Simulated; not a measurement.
Two structures of C2H4Cl2, singlet, reached by relaxing down either side of one saddle point (PBE0-D4/def2-TZVP). Energies are electronic, without zero-point energy. Program: an electronic-structure code. Basis: def2-TZVPP and def2-QZVPP. Cores are frozen in the correlated methods. Extrapolation: Hartree–Fock as exp(−7.88 √X), correlation as X^−2.97. First:

```
8
angstrom
Cl -1.8046 -0.7862 0.7067
C -0.5923 -0.0192 -0.3425
H -0.6297 -0.5566 -1.2867
Cl -1.0637 1.6542 -0.7116
C 0.7699 -0.0636 0.2927
H 1.5021 0.3884 -0.3785
H 1.0512 -1.1005 0.4845
H 0.7671 0.4836 1.2354
```

Second:

```
8
angstrom
Cl -1.5182 -0.4818 2.3898
C -0.0805 0.0901 -0.9927
H -0.5291 -0.7576 -1.4962
Cl -0.8627 1.5756 -1.3460
C 0.9643 -0.0125 -0.1863
H 1.4024 0.8500 0.3006
H 1.4118 -0.9844 -0.0157
H -0.7880 -0.2795 1.3464
```

Task: Which bonds change from the first to the second?

Result: C₂H₄Cl₂ (CC(Cl)Cl) → C₂H₃Cl (C=CCl) + HCl; bonds formed: Cl1–H8; bonds broken: Cl1–C2, C5–H8.

Task: Give the saddle point's structure and its height above each. (To be estimated.)

Result: By the calculation: 253.7 kJ/mol above the first and 181.6 kJ/mol above the second (CCSD(T) at an estimated basis limit (MP2 extrapolated from triple and quadruple zeta, plus CCSD(T) − MP2 in triple zeta)).
```json
{"atom": "Cl1", "x (Å)": "-1.6775", "y (Å)": "-0.4836", "z (Å)": "1.5045"}
{"atom": "C2", "x (Å)": "-0.2968", "y (Å)": "0.0653", "z (Å)": "-0.7068"}
{"atom": "H3", "x (Å)": "-0.8298", "y (Å)": "-0.8068", "z (Å)": "-1.0621"}
{"atom": "Cl4", "x (Å)": "-0.8895", "y (Å)": "1.5206", "z (Å)": "-1.2611"}
{"atom": "C5", "x (Å)": "0.8293", "y (Å)": "-0.0230", "z (Å)": "0.1229"}
{"atom": "H6", "x (Å)": "1.4248", "y (Å)": "0.8736", "z (Å)": "0.2528"}
{"atom": "H7", "x (Å)": "1.3661", "y (Å)": "-0.9673", "z (Å)": "0.0722"}
{"atom": "H8", "x (Å)": "0.0734", "y (Å)": "-0.1786", "z (Å)": "1.0775"}
```

No T1 diagnostic of these runs exceeds 0.028. The T1 diagnostic is large here, which may signal multireference character or strong orbital relaxation, so CCSD(T) is less sure.

For scale, one of the runs: CCSD(T)/def2-TZVPP, 202 basis functions, launched by `dft run in.yaml --threads 4 --pin off --events-out ev --progress --plain --max-ram 9574MiB`. Hardware: 4 CPU threads of a Oxide Virtual Turin-like, shared host. Wall time 28 s; peak host memory 2.5 GiB.
